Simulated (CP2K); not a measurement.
# C2H6S (dimethyl sulfide): Pade/SZV-MOLOPT-SR-GTH (core potential)

Aim: the vertical singlet–triplet gap of C2H6S (dimethyl sulfide) at Pade/SZV-MOLOPT-SR-GTH (core potential), from 2 runs. 

The calculation is run with CP2K 2026.2.

1 further run of the same task is left out (set aside as unsound or not needed).

## 1. The structure to begin with

The species is C2H6S (9 atoms), meant as a singlet with charge 0. As SMILES, `CSC`. Geometry: relaxed at PBE0-D4/def2-TZVP.

Bond lengths: C1–S2 1.795 Å, S2–C3 1.795 Å, C1–H4 1.092 Å, C1–H5 1.090 Å, C1–H6 1.092 Å, C3–H7 1.092 Å, C3–H8 1.090 Å, C3–H9 1.092 Å. Some angles: C1–S2–C3 99.4°, S2–C1–H4 111.2°, S2–C1–H5 107.2°, S2–C1–H6 111.2°, S2–C3–H7 111.2°, S2–C3–H8 107.2°, S2–C3–H9 111.2°, H4–C1–H5 108.7°, H4–C1–H6 109.7°, H5–C1–H6 108.7°.

## 2. A single-point energy at Pade/SZV-MOLOPT-SR-GTH (core potential)

Contents of gas.inp:

```
&GLOBAL
    PROJECT_NAME gas
    RUN_TYPE ENERGY
    PRINT_LEVEL MEDIUM
&END

&FORCE_EVAL
    METHOD QS
    &DFT
        BASIS_SET_FILE_NAME BASIS_MOLOPT
        POTENTIAL_FILE_NAME GTH_POTENTIALS
        &QS
            METHOD GPW
            EPS_DEFAULT 1.0E-10
        &END
        ! real-space grids
        &MGRID
            CUTOFF 400
            REL_CUTOFF 50
            NGRIDS 4
        &END
        ! cluster boundary conditions
        &POISSON
            PERIODIC NONE
            POISSON_SOLVER MULTIPOLE
        &END
        ! SCF settings
        &SCF
            SCF_GUESS ATOMIC
            EPS_SCF 1.0E-06
            MAX_SCF 150
            ADDED_MOS 10
            &DIAGONALIZATION
                ALGORITHM STANDARD
            &END
            &MIXING
                METHOD DIRECT_P_MIXING
                ALPHA 0.4
            &END
        &END
        ! exchange and correlation
        &XC
            &XC_FUNCTIONAL PADE
            &END
        &END
        ! extra output
        &PRINT
            &MOMENTS
                PERIODIC F
                REFERENCE COM
                MAX_MOMENT 1
            &END
            &MO ON
                ENERGIES T
                OCCUPATION_NUMBERS T
                NDIGITS 6
                &EACH
                    QS_SCF 0
                &END
                ADD_LAST NUMERIC
            &END
            &HIRSHFELD OFF
            &END
        &END
    &END
    ! structure
    &SUBSYS
        ! box in angstrom
        &CELL
            ABC 9.7 10.5 10.2
            PERIODIC NONE
        &END
        &COORD
            C     -0.474900     1.046900    -0.732500
            S      0.826500    -0.185400    -0.836000
            C      0.522600    -1.063400     0.700100
            H     -1.461300     0.579200    -0.706700
            H     -0.404700     1.666000    -1.627400
            H     -0.347400     1.684100     0.145100
            H     -0.474300    -1.508800     0.710500
            H      1.262800    -1.861300     0.767400
            H      0.639300    -0.403800     1.562500
        &END
        &TOPOLOGY
            &CENTER_COORDINATES
            &END
        &END
        &KIND C
            BASIS_SET SZV-MOLOPT-SR-GTH-q4
            POTENTIAL GTH-PADE-q4
        &END
        &KIND S
            BASIS_SET SZV-MOLOPT-SR-GTH-q6
            POTENTIAL GTH-PADE-q6
        &END
        &KIND H
            BASIS_SET SZV-MOLOPT-SR-GTH-q1
            POTENTIAL GTH-PADE-q1
        &END
    &END
&END
```

Command:

```bash
$ OMP_NUM_THREADS=1 cp2k.psmp gas.inp > gas.out
```

Log:

```text
CP2K| version string:                                       CP2K version 2026.2
[...]
 GLOBAL| Method name                                                        CP2K
[...]
 GLOBAL| Run type                                                         ENERGY
[...]
 *** WARNING in qs_environment.F:2210 :: More added MOs requested than     ***
 *** available. The full set of unoccupied MOs will be used. Use           ***
 *** 'ADDED_MOS -1' to always use all available MOs and to get rid of this ***
[...]
 DFT| Spin restricted Kohn-Sham (RKS) calculation                            RKS
 DFT| Multiplicity                                                             1
[...]
 DFT| Charge                                                                   0
[...]
 FUNCTIONAL| PADE:
 QS| Method:                                                                 GPW
[...]
 QS| Density cutoff [a.u.]:                                                200.0
[...]
 QS| Relative density cutoff [a.u.]:                                        25.0
[...]
                             - Atoms:                                          9
[...]
                             - Spherical basis functions:                     18
[...]
 Number of electrons:                                                         20
[...]
     1 P_Mix/Diag. 0.40E+00    0.4     1.25839541       -23.7145911731 -2.37E+01
[...]
    11 DIIS/Diag.  0.81E-06    0.5     0.00000076       -24.9063111303 -2.42E-10
  *** SCF run converged in    11 steps ***
[...]
  Overlap energy of the core charge distribution:               0.00000338835551
  Self energy of the core charge distribution:                -58.52039432854667
  Core Hamiltonian energy:                                     17.94316429726246
  Hartree energy:                                              23.63407681410049
  Exchange-correlation energy:                                 -7.96316130142588
  Total energy:                                               -24.90631113025409
[...]
                     Mulliken Population Analysis
 #  Atom  Element  Kind  Atomic population                           Net charge
       1     C        1          4.450886                             -0.450886
       2     S        2          5.804661                              0.195339
       3     C        1          4.450903                             -0.450903
       4     H        3          0.885385                              0.114615
       5     H        3          0.875810                              0.124190
       6     H        3          0.885525                              0.114475
       7     H        3          0.885446                              0.114554
       8     H        3          0.875861                              0.124139
       9     H        3          0.885523                              0.114477
 # Total charge                             20.000000                  0.000000
[...]
  Dipole moment [Debye]
    X= -0.5044778E+00 Y=  0.1113935E+00 Z=  0.5134551E+00  Total=      0.7283835
 ENERGY| Total FORCE_EVAL ( QS ) energy [hartree]            -24.906311130254092
[...]
```

Run time: 7.8 s. Hardware: 1 thread of Intel Xeon Platinum 8375C at 2.90GHz (Ice Lake), shared host; peak memory 0.78 GiB.

## 3. The triplet, same level

Contents of mol.inp:

```
&FORCE_EVAL
 METHOD QS
 &DFT
  BASIS_SET_FILE_NAME BASIS_MOLOPT
  POTENTIAL_FILE_NAME GTH_POTENTIALS
  CHARGE 0
  MULTIPLICITY 3
  SPIN_POLARIZED T
  &QS
   METHOD GPW
   EPS_DEFAULT 1.0E-10
  &END QS
  &MGRID
   CUTOFF 400
   REL_CUTOFF 50
   NGRIDS 4
  &END MGRID
  &POISSON
   PERIODIC NONE
   POISSON_SOLVER MULTIPOLE
  &END POISSON
  &SCF
   SCF_GUESS ATOMIC
   EPS_SCF 1.0E-06
   MAX_SCF 30
   &OT ON
    MINIMIZER DIIS
    PRECONDITIONER FULL_ALL
   &END OT
   &OUTER_SCF
    EPS_SCF 1.0E-06
    MAX_SCF 5
   &END OUTER_SCF
  &END SCF
  &XC
   &XC_FUNCTIONAL PADE
   &END XC_FUNCTIONAL
  &END XC
  &PRINT
   &MOMENTS
    PERIODIC F
    REFERENCE COM
    MAX_MOMENT 1
   &END MOMENTS
   &MO_CUBES
    NLUMO 5
    NHOMO -1
    WRITE_CUBE F
   &END MO_CUBES
   &HIRSHFELD OFF
   &END HIRSHFELD
  &END PRINT
 &END DFT
 &SUBSYS
  &CELL
   ABC [angstrom] 9.7 10.5 10.2
   PERIODIC NONE
  &END CELL
  &COORD
   C     -0.474900     1.046900    -0.732500
   S      0.826500    -0.185400    -0.836000
   C      0.522600    -1.063400     0.700100
   H     -1.461300     0.579200    -0.706700
   H     -0.404700     1.666000    -1.627400
   H     -0.347400     1.684100     0.145100
   H     -0.474300    -1.508800     0.710500
   H      1.262800    -1.861300     0.767400
   H      0.639300    -0.403800     1.562500
  &END COORD
  &TOPOLOGY
   &CENTER_COORDINATES
   &END CENTER_COORDINATES
  &END TOPOLOGY
  &KIND C
   BASIS_SET SZV-MOLOPT-SR-GTH-q4
   POTENTIAL GTH-PADE-q4
  &END KIND
  &KIND S
   BASIS_SET SZV-MOLOPT-SR-GTH-q6
   POTENTIAL GTH-PADE-q6
  &END KIND
  &KIND H
   BASIS_SET SZV-MOLOPT-SR-GTH-q1
   POTENTIAL GTH-PADE-q1
  &END KIND
 &END SUBSYS
&END FORCE_EVAL
&GLOBAL
 PROJECT_NAME mol
 RUN_TYPE ENERGY
 PRINT_LEVEL MEDIUM
&END GLOBAL
```

Command:

```bash
$ OMP_NUM_THREADS=1 cp2k.psmp -i mol.inp -o mol.out
```

Log:

```text
CP2K| version string:                                       CP2K version 2026.2
[...]
 GLOBAL| Method name                                                        CP2K
[...]
 GLOBAL| Run type                                                         ENERGY
[...]
 DFT| Spin unrestricted (spin-polarized) Kohn-Sham calculation               UKS
 DFT| Multiplicity                                                             3
[...]
 DFT| Charge                                                                   0
[...]
 FUNCTIONAL| PADE:
 QS| Method:                                                                 GPW
[...]
 QS| Density cutoff [a.u.]:                                                200.0
[...]
 QS| Relative density cutoff [a.u.]:                                        25.0
[...]
                             - Atoms:                                          9
[...]
                             - Spherical basis functions:                     18
[...]
 Number of electrons:                                                         11
[...]
     1 OT DIIS     0.15E+00    0.9     0.17221172       -22.9549608633 -2.30E+01
[...]
     3 OT DIIS     0.15E+00    1.2     0.00000089       -24.6330630825 -1.93E-10
  *** SCF run converged in     3 steps ***
[...]
  Overlap energy of the core charge distribution:               0.00000338835551
  Self energy of the core charge distribution:                -58.52039432854667
  Core Hamiltonian energy:                                     18.52438121462066
  Hartree energy:                                              23.39420170324089
  Exchange-correlation energy:                                 -8.03125506014720
  Total energy:                                               -24.63306308247681
[...]
                     Mulliken Population Analysis
 #  Atom  Element  Kind  Atomic population (alpha,beta) Net charge  Spin moment
       1     C        1         2.370520     2.115338    -0.485858     0.255182
       2     S        2         3.531509     2.093527     0.374964     1.437982
       3     C        1         2.370485     2.115393    -0.485877     0.255092
       4     H        3         0.456253     0.441682     0.102065     0.014571
       5     H        3         0.451133     0.454413     0.094455    -0.003280
       6     H        3         0.456352     0.441776     0.101872     0.014575
       7     H        3         0.456301     0.441728     0.101971     0.014572
       8     H        3         0.451159     0.454432     0.094408    -0.003273
       9     H        3         0.456289     0.441710     0.102001     0.014579
 # Total charge and spin       11.000000     9.000000    -0.000000     2.000000
[...]
  Dipole moment [Debye]
    X=  0.4455800E-01 Y= -0.1051550E-01 Z= -0.4712630E-01  Total=      0.0657030
[...]
 HOMO - LUMO gap [eV] :    2.190686
 ENERGY| Total FORCE_EVAL ( QS ) energy [hartree]            -24.633063082476809
[...]
```

It took 44 s on 1 thread of Intel Xeon Platinum 8375C at 2.90GHz (Ice Lake), shared host; peak memory 0.85 GiB.

## 4. Results

Level: Pade/SZV-MOLOPT-SR-GTH (core potential).

```
                                        quantity         value
                           singlet: total energy  -24.90631 Eh
                          singlet: dipole moment        0.73 D
                            singlet: HOMO energy      -1.65 eV
                            singlet: LUMO energy       5.71 eV
                          singlet: HOMO–LUMO gap       7.36 eV
                           triplet: total energy  -24.63306 Eh
                          triplet: dipole moment        0.07 D
                                   triplet: ⟨S²⟩         2.001
vertical energy of the triplet above the singlet      7.435 eV
```

In words: At this shape the triplet lies 7.44 eV (171 kcal/mol) above the singlet. In a minimal basis such a difference can be off by several eV, whatever the method.
